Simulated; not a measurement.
fcc Pt, treated with HSE06 (plane waves, PAW).

The geometries come from r²SCAN and were held fixed under HSE06, which leaves forces of up to 0.27 eV/Å in the slab. The unreconstructed slab of the (110) face has 8 atoms, two equal faces of 10.987 Å² each and an energy of -100198.2104 eV. A bulk cell of 2 atoms with the same orientation and in-plane k mesh has -25050.2455 eV. Energies are extrapolated to zero smearing.

Numerical settings: plane-wave cutoff 500 eV, 6×10×1 k mesh (along the axes of the cell as run), Fermi–Dirac smearing 0.1 eV, scalar-relativistic PAW data made under PBE.

Worked out: γ = (E_slab − N E_bulk per atom)/2A = [-100198.2104 − 8 × (-25050.2455/2)]/(2 × 10.987) = 0.1261 eV/Å². With 16.022 J/m² per eV/Å² this is 2.02 J/m², or 1.39 eV per surface cell and face.

Note: exact exchange on metals is sensitive to the k mesh and can open a false gap; the run warned that the count of filled bands differs between k points; the run warned that its SCF threshold was loose for the stress; the run warned that its exchange threshold was loose for the stress.
